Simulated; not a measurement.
A nudged elastic band was laid between two geometries of H$_{3}$OSi (5 atoms, charge 0, multiplicity 2).

Level of theory: UKS PBE-D4/def2-SVP.

```json
{
 "movable images": "5",
 "climbing image": "yes",
 "spring": "5.0 eV/Å²",
 "optimiser": "quadratic models (default)",
 "start path": "through a guess of the saddle point",
 "force threshold": "0.05 eV/Å",
 "iteration limit": "60",
 "end points": "relaxed"
}
```

First end point:

```xyz
5
Properties=species:S:1:pos:R:3
O -1.413 0.378 0.740
Si -0.002 -0.069 -0.031
H -0.129 -0.258 -1.521
H 0.718 -1.238 0.592
H 0.825 1.187 0.220
```

Last end point:

```xyz
5
Properties=species:S:1:pos:R:3
O -0.521 0.962 0.372
Si 0.363 -0.215 -0.458
H -0.577 -0.744 -1.510
H 0.792 -1.349 0.459
H -0.058 1.346 1.138
```

**Question.** What changes between the two ends?

**Answer.** Bonds broken: Si2–H5. Bonds formed: O1–H5.

**Question.** Give the energies along the band, and the barrier.

**Answer.** The forces met the threshold. The highest image is number 2 of 0 to 6, 0.66 eV above the first end and 1.85 eV above the last; the last end lies 1.19 eV below the first. A vibrational analysis at the climbing image gives one clearly imaginary mode, 1409i cm⁻¹: a first-order saddle point.

```csv
image,path coordinate (Å),energy (eV),Si2–H5 (Å),O1–H5 (Å)
0,0.00,0.00,1.52,2.44
1,0.42,0.21,1.54,1.97
2,0.84,0.66,1.59,1.45
3,1.22,-0.35,1.78,1.05
4,1.59,-1.00,2.08,0.98
5,1.97,-1.15,2.26,0.97
6,2.34,-1.19,2.27,0.97
```

**Question.** What is the geometry of the highest image?

**Answer.** 
```xyz
5
Properties=species:S:1:pos:R:3
O -1.013 0.707 0.740
Si 0.085 -0.188 -0.123
H -0.116 -0.406 -1.600
H 0.746 -1.384 0.513
H 0.298 1.271 0.470
```

**Question.** What are the harmonic wavenumbers there?

**Answer.** 1409i, 530, 632, 718, 886, 950, 1893, 2129, 2153 cm⁻¹.

The band took 9 iterations and about 50 core-seconds.

Run time: 49 s on 1 thread of Arm Neoverse V2, on a shared host, peak memory 0.1 GiB.
